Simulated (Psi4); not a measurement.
**MP2/6-311+G(d,p) (density fitting for correlation, ints tolerance 1e-10, sweep point 5) run of BH3F− (SMILES [BH3-]F)**

What is the vertical ionisation energy of BH3F− at MP2/6-311+G** (density fitting for correlation, ints tolerance 1e-10, sweep point 5)? 

The results are computed with Psi4 1.11.

4 further runs of the same task are left out: 4 set aside as unsound or not needed.

## (1) The system as given

BH3F− has 5 atoms, charge -1, and is taken as a singlet. SMILES: `[BH3-]F`. The shape is that of a GFN2-xTB optimisation.

Bond lengths: B1–F2 1.447 Å, B1–H3 1.227 Å, B1–H4 1.228 Å, B1–H5 1.228 Å. Angles: F2–B1–H3 108.4°, F2–B1–H4 108.4°, F2–B1–H5 108.4°, H3–B1–H4 110.7°, H3–B1–H5 110.5°, H4–B1–H5 110.5°.

## (2) The energy at MP2/6-311+G(d,p) (density fitting for correlation, ints tolerance 1e-10, sweep point 5)

The input, job.dat:

```
memory 1600 mb

molecule m {
  -1 1
  B     -0.035750     0.029280    -0.033890
  F      0.855550    -0.717910     0.826970
  H     -1.067340     0.264210     0.588100
  H     -0.274560    -0.651290    -1.027540
  H      0.522090     1.075700    -0.353640
  units angstrom
  symmetry c1
}

set {
  basis           6-311+G**
  puream          true
  scf_type        direct
  num_frozen_docc 2
  ints_tolerance  1e-10
  maxiter         60
}

e_tot, wfn = energy('mp2', return_wfn=True)
```

Launch:

```
psi4 -i job.dat -o job.out -n 1
```

job.out:

```text
[...]
  Running in c1 symmetry.
[...]
  Nuclear repulsion =   30.284623548232830
[...]
  Multiplicity = 1
[...]
  Nalpha       = 9
  Nbeta        = 9
[...]
    Number of basis functions: 62
[...]
   @DF-RHF iter   1:  -125.86458836866314   -8.53910e-01   6.14410e-03 ADIIS/DIIS
[...]
   @RHF iter  14:  -125.93609113332228   -3.70903e-12   8.00693e-09 DIIS
[...]
    Orbital Energies [Eh]
    ---------------------
    Doubly Occupied:
       1A    -25.996616     2A     -7.344853     3A     -1.290887
       4A     -0.498037     5A     -0.387226     6A     -0.387167
       7A     -0.345733     8A     -0.188534     9A     -0.188135
[...]
  @RHF Final Energy:  -125.93609113332228
   => Energetics <=
    Nuclear Repulsion Energy =             30.2846235482328296
    One-Electron Energy =                -239.1870530180726462
    Two-Electron Energy =                  82.9663383365175520
    Total Energy =                       -125.9360911333222788
[...]
 Multipole Moments:
 ------------------------------------------------------------------------------------
     Multipole            Electronic (a.u.)      Nuclear  (a.u.)        Total (a.u.)
 ------------------------------------------------------------------------------------
 L = 1.  Multiply by 2.5417464519 to convert [e a0] to [Debye]
 Dipole X            :          2.4954780           -1.9581879            0.5372902
 Dipole Y            :         -2.0971407            1.6446980           -0.4524427
 Dipole Z            :          2.4153381           -1.8942086            0.5211295
 Magnitude           :                                                    0.8746205
[...]
```

Wall time 2.4 s (1 thread of Intel Xeon 6975P-C (Granite Rapids), shared host); peak memory 0.2 GiB.

## (3) Doublet neutral BH3F

The input, calc.dat:

```
memory 1600 mb

molecule {
  0 2
  B     -0.035750     0.029280    -0.033890
  F      0.855550    -0.717910     0.826970
  H     -1.067340     0.264210     0.588100
  H     -0.274560    -0.651290    -1.027540
  H      0.522090     1.075700    -0.353640
  units angstrom
  symmetry c1
}

set basis 6-311+G**
set reference uhf
set puream true
set scf_type direct
set num_frozen_docc 2
set ints_tolerance 1e-10
set maxiter 150

energy("mp2")
```

Launch:

```
psi4 -n 1 calc.dat calc.out
```

calc.out:

```text
[...]
  Running in c1 symmetry.
[...]
  Nuclear repulsion =   30.284623548232830
[...]
  Multiplicity = 2
[...]
  Nalpha       = 9
  Nbeta        = 8
[...]
    Number of basis functions: 62
[...]
   @DF-UHF iter   1:  -125.74695475589789   -7.36276e-01   4.66882e-03 ADIIS/DIIS
[...]
   @UHF iter  29:  -125.79293958639776   -1.08002e-12   5.74341e-09 DIIS
[...]
   @S^2 Observed:                7.677530404E-01
[...]
    Orbital Energies [Eh]
    ---------------------
    Alpha Occupied:
       1A    -26.279673     2A     -7.663127     3A     -1.568322
       4A     -0.832039     5A     -0.694496     6A     -0.659757
       7A     -0.653340     8A     -0.556284     9A     -0.484115
    Alpha Virtual:
      10A      0.054877    11A      0.074082    12A      0.079660
      13A      0.081035    14A      0.211946    15A      0.228129
      16A      0.233482    17A      0.277328    18A      0.355907
      19A      0.360885    20A      0.367318    21A      0.405373
      22A      0.427870    23A      0.481261    24A      0.596891
      25A      0.626417    26A      0.646284    27A      0.675114
[...]
  @UHF Final Energy:  -125.79293958639776
   => Energetics <=
    Nuclear Repulsion Energy =             30.2846235482328296
    One-Electron Energy =                -234.2393639293905494
    Two-Electron Energy =                  78.1618007947599409
    Total Energy =                       -125.7929395863977646
  UHF NO Occupations:
  HONO-2 :    7  A 1.9983503
  HONO-1 :    8  A 1.9938153
[...]
 Multipole Moments:
 ------------------------------------------------------------------------------------
     Multipole            Electronic (a.u.)      Nuclear  (a.u.)        Total (a.u.)
 ------------------------------------------------------------------------------------
 L = 1.  Multiply by 2.5417464519 to convert [e a0] to [Debye]
 Dipole X            :          1.7757279           -1.9581879           -0.1824599
 Dipole Y            :         -0.7886697            1.6446980            0.8560283
 Dipole Z            :          1.3118336           -1.8942086           -0.5823749
 Magnitude           :                                                    1.0513024
[...]
```

Run time: 3.3 s. Hardware: 1 thread of Intel Xeon 6975P-C (Granite Rapids), shared host; peak memory 0.2 GiB.

## (4) Summary of results

Level: MP2/6-311+G** (density fitting for correlation, ints tolerance 1e-10, sweep point 5), 2 core orbitals frozen.

| quantity | value |
| --- | --- |
| singlet BH3F−: total energy | -126.27594 Eh |
| singlet BH3F−: HOMO energy (Hartree–Fock orbitals) | -5.12 eV |
| singlet BH3F−: LUMO energy (Hartree–Fock orbitals) | 5.88 eV |
| singlet BH3F−: HOMO–LUMO gap (to an unbound level, set by the basis) | 11.00 eV |
| singlet BH3F−: correlation energy (2 core orbitals frozen) | -339.8 mEh |
| doublet neutral BH3F: total energy | -126.11541 Eh |
| doublet neutral BH3F: HOMO energy (Hartree–Fock orbitals) (highest over α and β) | -12.28 eV |
| doublet neutral BH3F: LUMO energy (Hartree–Fock orbitals) (lowest over α and β) | -2.80 eV |
| doublet neutral BH3F: correlation energy (2 core orbitals frozen) | -322.5 mEh |
| doublet neutral BH3F: ⟨S²⟩ of the reference determinant | 0.768 |
| vertical detachment energy (to the doublet neutral) | 4.368 eV |

What this shows: Removing an electron at fixed nuclei costs 4.37 eV (101 kcal/mol).
